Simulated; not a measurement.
System: tellurium atom, Te, charge 0, multiplicity 3.

Basis-set convergence of Hartree-Fock and CCSD(T) correlation energies (hartree) with the program. Correlated levels leave the core frozen unless marked. Open shells are spin-unrestricted. No spin-orbit coupling. Frozen are the shells of the preceding noble gas and the d and f shells that filled before the atom's block. In def2 rows, elements after Kr have scalar-relativistic effective core potentials.

```csv
basis,functions,E(HF),"E(corr, CCSD(T))"
def2-SVPD,35,-266.99778,-0.07748
def2-TZVPPD,59,-267.00565,-0.10541
def2-QZVPPD,91,-267.00695,-0.11593
```

Extrapolating the two largest sets (X = 3 and 4) as X^-3: E(corr) = (64·(-0.11593) - 27·(-0.10541))/37 = -0.1236 Eh, an estimate of the basis-set limit. The largest set recovers 93.8 % of it, the smallest 62.7 %.
